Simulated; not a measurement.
Born–Oppenheimer molecular dynamics of ClFH4Si (7 atoms, charge 0, multiplicity 1). It starts at the highest image of a converged band. Of that band: Neighbouring images differ by up to 2.6 eV, so the band resolves the path poorly. A vibrational analysis at the climbing image gives one clearly imaginary mode, 1290i cm⁻¹: a first-order saddle point.

These are results of an electronic-structure code, RKS B3LYP-D4/def2-mTZVP, not measurements.

```
ensemble                      : NVE (velocity Verlet)
time step                     : 0.5 fs
steps asked                   : 200
starting velocities drawn for : 300 K
seed                          : 3139
```

First frame:

```xyz
7
Properties=species:S:1:pos:R:3
Si -0.374 -0.003 0.252
H 0.974 -1.019 -0.051
H -0.504 -0.773 1.510
H -1.479 -0.373 -0.639
Cl -0.398 1.928 1.009
H 1.107 -0.375 -0.797
F 0.674 0.616 -1.283
```

Problem. What does the run give?

Solution. The run went to its last step.

| Quantity | Value |
| --- | --- |
| steps done | 200 |
| time covered | 100 fs |
| mean temperature over the second half | 2485 K |
| spread of the potential energy over the second half | 6.4 meV per atom |
| mean potential energy of the second half above the start | -201.7 meV per atom |

The conserved energy stayed within 0.13 meV per atom of its start (net change -0.068 meV per atom), so the integration is sound. The system heated up, since it started high on the potential surface and ran downhill. A run of 0.1 ps of so small a system gives no equilibrium averages. The orbitals stay closed-shell, which can raise the energy where a bond breaks towards radicals; this wasn't checked here.

Problem. What happens to the structure?

Solution. The step under study would form Si1–F7, H2–H6 and break Si1–H2, H6–F7. These pairs go: Si1–F7 1.96 → 4.85 Å, H2–H6 0.99 → 4.58 Å, Si1–H2 1.71 → 1.51 Å, H6–F7 1.19 → 0.92 Å. In the last frame they stand as before the step (other bonds may differ from the relaxed reactants and products). It ends as ClH3Si + FH. Pairs count as bonded within 1.25 times the sum of covalent radii (0.12 Å more for H–H). This is one draw of velocities; another would differ in detail.

Problem. How do temperature and energy run in time?

Solution. 
```tsv
time (fs)	T (K)	potential energy less start (eV)	conserved less start (meV/atom)
0.0	300	0.000	0.00
8.0	186	0.074	0.03
16.0	191	0.071	0.03
24.0	477	-0.114	0.07
32.0	1357	-0.684	-0.07
40.0	1886	-1.025	-0.04
48.0	2195	-1.225	-0.02
56.0	2462	-1.397	0.02
64.0	2438	-1.382	0.07
72.0	2495	-1.418	0.05
80.0	2465	-1.399	0.08
88.0	2478	-1.407	0.04
96.0	2469	-1.402	0.00
```

Run time: 3.6 min on 2 threads of Arm Neoverse V2 (shared host), peak memory 0.16 GiB.
